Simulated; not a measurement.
Input file:

```yaml
crystal:
  periodic: [false, false, false]
  atoms:
    - {symbol: Co, position_ang: [0.000000, -0.311300, 0.000000]}
    - {symbol: N, position_ang: [0.000000, 0.654898, -1.300137]}
    - {symbol: N, position_ang: [0.000000, 0.654898, 1.300137]}
basis:
  gaussian: {orbitals: def2-SVP}
magnetization: {spin_polarized: true, initial_magnetization: 5}
correlation: {method: ccsd_t, electrons: outside_noble_gas}
```

```sh
$ dft run in.yaml --threads 1 --pin off --events-out ev --progress --plain --max-ram 4096MiB --backend cpu
```

Log:

```
613 factors; integrals over basis functions are off by at most 6.9e-4 eV
mean field evaluation 1: about -40530.2981 eV, gradient 2.2e1 eV
mean field evaluation 2: about -40530.5883 eV, gradient 2.2e1 eV
mean field evaluation 4: about -40532.9679 eV, gradient 6.8e0 eV
mean field evaluation 8: about -40535.5662 eV, gradient 4.9e0 eV
mean field evaluation 16: about -40536.9066 eV, gradient 7.0e-3 eV
mean field evaluation 32: about -40536.9756 eV, gradient 5.6e-3 eV
mean field evaluation 64: about -40527.2400 eV, gradient 3.8e1 eV
mean field evaluation 96: about -40535.7672 eV, gradient 2.3e0 eV
mean field evaluation 128: about -40536.5279 eV, gradient 7.8e-1 eV
mean field evaluation 160: about -40530.2981 eV, gradient 2.2e1 eV
...
mean field evaluation 1376: about -40534.9876 eV, gradient 8.8e-1 eV
mean field evaluation 1408: about -40533.6296 eV, gradient 5.3e0 eV
mean field evaluation 1440: about -40534.7808 eV, gradient 2.1e0 eV
mean field evaluation 1472: about -40536.9340 eV, gradient 5.8e-1 eV
mean field evaluation 1504: about -40530.2001 eV, gradient 3.1e1 eV
mean field evaluation 1536: about -40530.1491 eV, gradient 2.2e1 eV
mean field evaluation 1568: about -40530.2536 eV, gradient 3.1e1 eV
mean field evaluation 1600: about -40535.4294 eV, gradient 6.1e0 eV
mean field evaluation 1632: about -40536.0707 eV, gradient 6.4e-6 eV
mean field -40537.25821089 eV, -1489.7167621095 hartree, gradient 3.8e-6 eV, S^2 9.538417; 40 other end points of the search recorded, 0 dependent functions left out
determinant -40537.25821089 eV, -1489.7167621095 hartree, with singles and doubles -40550.99782368 eV, -1490.2216835668 hartree
determinant -40537.13099076 eV, -1489.7120868563 hartree, with singles and doubles -40551.14133619 eV, -1490.2269575541 hartree
determinant -40536.97563846 eV, -1489.7063777645 hartree, with singles and doubles -40551.70921661 eV, -1490.2478267747 hartree
determinant -40536.90662699 eV, -1489.7038416396 hartree, with singles and doubles -40551.91892595 eV, -1490.2555334509 hartree
determinant -40536.87061389 eV, -1489.7025181825 hartree, with singles and doubles -40549.91831281 eV, -1490.1820122738 hartree
determinant -40536.62097350 eV, -1489.6933440677 hartree, with singles and doubles -40549.64297815 eV, -1490.1718939117 hartree
determinant -40536.51888519 eV, -1489.6895923915 hartree, with singles and doubles -40550.01817562 eV, -1490.1856821645 hartree
determinant -40536.50248796 eV, -1489.6889898044 hartree, with singles and doubles -40549.43160321 eV, -1490.1641260262 hartree
determinant -40536.40673139 eV, -1489.6854708153 hartree, with singles and doubles -40551.69493238 eV, -1490.2473018390 hartree
determinant -40536.39082671 eV, -1489.6848863292 hartree, with singles and doubles -40548.83131056 eV, -1490.1420656780 hartree
determinant -40536.07074854 eV, -1489.6731236734 hartree, with singles and doubles -40550.74092161 eV, -1490.2122425896 hartree
determinant -40535.77019982 eV, -1489.6620787114 hartree, with singles and doubles -40550.25229748 eV, -1490.1942859840 hartree
determinant -40535.66317885 eV, -1489.6581457635 hartree, with singles and doubles -40548.85429150 eV, -1490.1429102121 hartree
determinant -40537.25821089 eV, -1489.7167621095 hartree, with singles and doubles -40551.74229681 eV, -1490.2490424497 hartree
determinant -40536.97563846 eV, -1489.7063777645 hartree, with singles and doubles -40552.14494200 eV, -1490.2638393875 hartree
determinant -40536.90662699 eV, -1489.7038416396 hartree, with singles and doubles -40552.23615840 eV, -1490.2671915284 hartree
determinant -40536.40673139 eV, -1489.6854708153 hartree, with singles and doubles -40552.04620353 eV, -1490.2602108155 hartree
11 core orbitals not correlated: weight in the atoms' cores, before any rotation towards them, 0.999 or more for the frozen orbitals, at most 0.000 for the correlated occupied ones
reference -40536.90662699 eV, -1489.7038416396 hartree; 12, 7 occupied and 36, 41 virtual orbitals, 613 factors
second order -12.80711062 eV of doubles, -0.00000000 eV of singles
cycle   1  -15.32953194 eV  change   -5.3e-7 eV  update   4.0e-6
perturbative correction -0.99906089 eV, -0.0367148105 hartree
Total energy: -40553.23521982 eV, -1490.3039063583 hartree
```

Ran on 1 thread of AMD EPYC 7R13, shared host: 1.9 min wall, 0.24 GiB peak host memory.
